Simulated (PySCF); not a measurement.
These compounds are isomers of formula C₇H₆N₂.

A. `[H]/N=C1\Cc2cnccc21`
B. SMILES N#Cc1ccccc1N
C. imidazo[1,2-a]pyridine (SMILES c1ccn2ccnc2c1)
D. SMILES C1=CC=C(C#CC)N=N1
E. `N#Cc1ccc(N)cc1`

Spectrum 1. ¹H NMR (300 MHz, computed): δ 7.70 (d, 1H), 7.55 (m, 1H), 6.87 (m, 1H), 6.77 (d, 1H), 4.40 (br s, 2H). ¹³C{¹H} NMR (computed): δ 155.5 (C), 141.0 (CH), 139.5 (CH), 122.8 (C), 121.3 (CH), 116.5 (CH), 97.0 (C).

Spectrum 2. ¹H NMR (300 MHz, computed): δ 11.23 (br s, 1H), 9.14 (d, 1H), 9.09 (s, 1H), 7.55 (d, 1H), 3.82 (s, 2H). ¹³C{¹H} NMR (computed): δ 172.7 (C), 161.5 (C), 154.8 (CH), 149.7 (CH), 147.2 (C), 118.3 (CH), 47.0 (CH2).

Spectrum 3. ¹H NMR (300 MHz, computed): δ 9.39 (d, 1H), 7.50 (m, 1H), 7.32 (m, 1H), 2.41 (s, 3H). ¹³C{¹H} NMR (computed): δ 151.7 (C), 151.6 (CH), 134.9 (CH), 128.7 (CH), 101.9 (C), 85.5 (C), 5.8 (CH3).

Spectrum 4. ¹H NMR (300 MHz, computed): δ 7.74 (d, 2H), 6.70 (d, 2H), 3.78 (br s, 2H). ¹³C{¹H} NMR (computed): δ 154.2 (C), 141.9 (CH), 125.0 (C), 116.5 (CH), 104.6 (C).

Spectrum 5. ¹H NMR (300 MHz, computed): δ 8.38 (d, 1H), 7.98 (d, 1H), 7.94 (m, 1H), 7.60 (m, 1H), 7.39 (m, 1H), 7.05 (m, 1H). ¹³C{¹H} NMR (computed): δ 149.4 (C), 141.9 (CH), 128.6 (CH), 127.6 (CH), 125.6 (CH), 117.8 (CH), 113.6 (CH).

Calculated, not measured (PySCF 2.14.0 with density-fitted response routines): σ from GIAO-PBE0/pcSseg-1, GFN2-xTB geometry. Rapidly exchanging positions averaged, one conformer, no solvent model, no relativistic terms.

δ = σ(ref) − σ, references computed at the same level: ¹H, ¹³C against TMS. Where no couplings were computed, multiplicities follow the n + 1 count of equivalent neighbours, and m marks all less simple cases (inequivalent or close neighbours, rings, F or P nearby). Shifts are as computed. Against solution values, carbons near 30 ppm lie about +3 ppm off and those near 130 ppm about +5 ppm. Of 1211 compounds with measured shifts, 218 miss one by over three times the rms of a fit or turn the order of signals round; such compounds aren't used in these exercises. OH and NH positions are gas-phase values without hydrogen bonding to other molecules.

**Question.** Which spectrum belongs to which compound?

**Answer.** 1–B, 2–A, 3–D, 4–E, 5–C.

- Spectrum 1 (B): 7 ¹³C signals; δC 155.5 is an aromatic carbon bearing nitrogen; δC 139.5 is an aromatic CH.
- Spectrum 2 (A): 7 ¹³C signals; δC 154.8 is an aromatic CH next to a ring nitrogen; δC 149.7 is an aromatic CH next to a ring nitrogen.
- Spectrum 3 (D): 7 ¹³C signals; δC 151.6 is an aromatic CH next to a ring nitrogen; δC 134.9 is an aromatic CH.
- Spectrum 4 (E): 5 ¹³C signals; δC 154.2 is an aromatic carbon bearing nitrogen; δC 125.0 is a nitrile carbon.
- Spectrum 5 (C): 7 ¹³C signals; δC 141.9 is an aromatic CH next to a ring nitrogen; δC 127.6 is an aromatic CH.

Timing: 5 timed runs behind this (PBE0/pcSseg-1 NMR shielding; inputs of 15 atoms) took 31 s to 1.8 min of wall time each (median 42 s), on one thread of Intel Xeon Platinum 8259CL or Intel Xeon at 2.5 GHz (where recorded). Some hosts were shared, so the times are rough.
